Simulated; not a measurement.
# revPBE/6-31G(d) (spherical functions) run of C5H12S (SMILES CCCSCC)

What is the energy change on altering one bond length of C5H12S at revPBE/6-31G* (spherical functions)? 

Program for the calculation: unnamed code.

40 further runs of the same task are left out: 40 set aside as unsound or not needed. Runs told in other sessions of the task aren't counted.

## 1. The structure to begin with

The species is C5H12S (18 atoms), meant as a singlet with charge 0. As SMILES, `CCCSCC`. The shape is that of a PBE0-D4/def2-TZVP optimisation. This is one conformer, not always the lowest.

Some bond lengths: C1–C2 1.520 Å, C2–C3 1.518 Å, C3–S4 1.804 Å, S4–C5 1.807 Å, C5–C6 1.515 Å, C1–H7 1.094 Å, C1–H8 1.094 Å, C1–H9 1.092 Å, C2–H10 1.094 Å, C2–H11 1.095 Å, C3–H12 1.094 Å, C3–H13 1.094 Å, C5–H14 1.093 Å, C5–H15 1.093 Å, C6–H16 1.092 Å, C6–H17 1.094 Å. Some angles: C1–C2–C3 112.0°, C2–C3–S4 115.3°, C3–S4–C5 102.3°, S4–C5–C6 114.8°, C1–C2–H10 110.4°, C1–C2–H11 109.4°, C3–C2–H10 108.9°, C3–C2–H11 109.6°, C2–C1–H7 111.2°, C2–C1–H8 111.3°.

## 2. The energy at revPBE/6-31G(d) (spherical functions)

Contents of job.yaml:

```yaml
crystal:
  periodic: [false, false, false]
  atoms:
    - {symbol: C, position_ang: [-1.575510, 2.116410, 0.233450]}
    - {symbol: C, position_ang: [-0.687390, 1.004330, 0.767600]}
    - {symbol: C, position_ang: [0.649770, 0.951970, 0.051550]}
    - {symbol: S, position_ang: [1.814130, -0.273770, 0.681490]}
    - {symbol: C, position_ang: [0.959770, -1.827620, 0.335860]}
    - {symbol: C, position_ang: [0.707040, -2.101940, -1.132620]}
    - {symbol: H, position_ang: [-1.102920, 3.094320, 0.360370]}
    - {symbol: H, position_ang: [-1.778450, 1.984340, -0.833020]}
    - {symbol: H, position_ang: [-2.535900, 2.141530, 0.752960]}
    - {symbol: H, position_ang: [-0.510770, 1.138030, 1.838860]}
    - {symbol: H, position_ang: [-1.201400, 0.044240, 0.657520]}
    - {symbol: H, position_ang: [0.510000, 0.809470, -1.024130]}
    - {symbol: H, position_ang: [1.179120, 1.902090, 0.171290]}
    - {symbol: H, position_ang: [0.031810, -1.870450, 0.911410]}
    - {symbol: H, position_ang: [1.624410, -2.585230, 0.758970]}
    - {symbol: H, position_ang: [0.021950, -1.369990, -1.565910]}
    - {symbol: H, position_ang: [0.255780, -3.089450, -1.264940]}
    - {symbol: H, position_ang: [1.638550, -2.068290, -1.700710]}
basis:
  gaussian: {orbitals: 6-31G_st_-spherical.json}
hamiltonian: {xc: {name: revPBE}}
accuracy: high
output: {orbitals: {seedname: orbitals}}
```

The basis set 6-31G* is read from a file made from the Basis Set Exchange's data (not shown).

Started as:

```sh
$ dft run job.yaml --threads 1 --pin off --max-ram 3480MiB --events-out events.jsonl --progress --plain --runs-dir runs
```

The log of the run:

```text
Warning: RAYON_NUM_THREADS=1 ignored (pool sized by the plan → 1); use --threads N
Functional definition: revPBE
  name "revPBE"
  parameter kappa = 1.245
  parameter beta = 0.06672455060314922
  exchange = pbe_x(kappa = kappa, mu = beta*pi^2/3)
  correlation = pbe_c(beta = beta)
2901 factors; integrals over basis functions are off by at most 1.5e-8 eV
mean field evaluation 1: about -16198.9348 eV, gradient 7.3e1 eV
mean field evaluation 2: about -16180.8959 eV, gradient 1.1e2 eV
mean field evaluation 4: about -16212.1132 eV, gradient 4.6e0 eV
mean field evaluation 8: about -16212.1406 eV, gradient 8.8e-2 eV
mean field evaluation 16: about -16212.1407 eV, gradient 4.5e-6 eV
mean field -16212.14065196 eV, -595.7851799760 hartree, gradient 2.5e-8 eV, S^2 0.000000; 0 other end points of the search recorded, 0 dependent functions left out
reference -16212.14065569 eV, -595.7851801131 hartree; 29, 29 occupied and 83, 83 virtual orbitals, 2901 factors
Total energy: -16212.14065569 eV, -595.7851801131 hartree
```

Run time: 19 s. Hardware: 1 thread of Arm Neoverse V1, shared host; peak memory 0.39 GiB.

## 3. The distorted shape

Contents of molecule.yaml:

```yaml
crystal:
  periodic: [false, false, false]
  atoms:
    - {symbol: C, position_ang: [-1.033990, 3.301439, 0.392236]}
    - {symbol: C, position_ang: [-0.145870, 2.189359, 0.926386]}
    - {symbol: C, position_ang: [1.191290, 2.136999, 0.210336]}
    - {symbol: S, position_ang: [2.355650, 0.911259, 0.840276]}
    - {symbol: C, position_ang: [1.501290, -0.642591, 0.494646]}
    - {symbol: C, position_ang: [1.248560, -0.916911, -0.973834]}
    - {symbol: H, position_ang: [-0.561400, 4.279349, 0.519156]}
    - {symbol: H, position_ang: [-1.236930, 3.169369, -0.674234]}
    - {symbol: H, position_ang: [-1.994380, 3.326559, 0.911746]}
    - {symbol: H, position_ang: [0.030750, 2.323059, 1.997646]}
    - {symbol: H, position_ang: [-0.659880, 1.229269, 0.816306]}
    - {symbol: H, position_ang: [1.051520, 1.994499, -0.865344]}
    - {symbol: H, position_ang: [1.720640, 3.087119, 0.330076]}
    - {symbol: H, position_ang: [0.573330, -0.685421, 1.070196]}
    - {symbol: H, position_ang: [2.165930, -1.400201, 0.917756]}
    - {symbol: H, position_ang: [0.563470, -0.184961, -1.407124]}
    - {symbol: H, position_ang: [0.255780, -3.089450, -1.264940]}
    - {symbol: H, position_ang: [2.180070, -0.883261, -1.541924]}
basis:
  gaussian:
    orbitals: 6-31G_st_-spherical.json
magnetization:
  spin_polarized: false
hamiltonian:
  xc: {name: revPBE}
accuracy: high
output: {orbitals: {seedname: orbitals}}
```

The basis set 6-31G* is read from a file made from the Basis Set Exchange's data (not shown).

Started as:

```sh
$ dft run molecule.yaml --threads 1 --pin off --max-ram 3480MiB --events-out events.jsonl --progress --plain --runs-dir runs
```

The log of the run:

```text
Warning: RAYON_NUM_THREADS=1 ignored (pool sized by the plan → 1); use --threads N
Functional definition: revPBE
  name "revPBE"
  parameter kappa = 1.245
  parameter beta = 0.06672455060314922
  exchange = pbe_x(kappa = kappa, mu = beta*pi^2/3)
  correlation = pbe_c(beta = beta)
2900 factors; integrals over basis functions are off by at most 1.9e-8 eV
mean field evaluation 1: about -16189.3603 eV, gradient 7.9e1 eV
mean field evaluation 2: about -16156.2255 eV, gradient 1.3e2 eV
mean field evaluation 4: about -16204.9438 eV, gradient 2.2e1 eV
mean field evaluation 8: about -16207.8368 eV, gradient 4.9e-1 eV
mean field evaluation 16: about -16207.8123 eV, gradient 7.3e-4 eV
mean field -16207.81231141 eV, -595.6261163947 hartree, gradient 7.8e-8 eV, S^2 0.000000; 0 other end points of the search recorded, 0 dependent functions left out
reference -16207.81231547 eV, -595.6261165436 hartree; 29, 29 occupied and 83, 83 virtual orbitals, 2900 factors
Total energy: -16207.81231547 eV, -595.6261165436 hartree
```

Wall time 18 s (1 thread of Arm Neoverse V1, shared host); peak memory 0.39 GiB.

## 4. Results

At revPBE/6-31G* (spherical functions):

```
                                                          quantity          value
                                         first shape: total energy  -595.78518 Eh
                                          first shape: HOMO energy       -4.76 eV
                                          first shape: LUMO energy        0.82 eV
                                        first shape: HOMO–LUMO gap        5.58 eV
                                     distorted shape: total energy  -595.62612 Eh
                                      distorted shape: HOMO energy       -5.29 eV
                                      distorted shape: LUMO energy       -3.41 eV
                                    distorted shape: HOMO–LUMO gap        1.89 eV
energy change with the C6–H17 bond stretched from 1.094 to 2.406 Å       4.328 eV
```

In words: One bond (distorted shape) is far stretched, which a spin-restricted single reference describes badly; a broken-symmetry solution may lie lower. With the C6–H17 bond stretched from 1.094 to 2.406 Å the energy rises by 4.33 eV (418 kJ/mol). The first shape isn't relaxed at this level, so the change isn't measured from a minimum. A restricted reference can't describe the breaking bond well at this length.
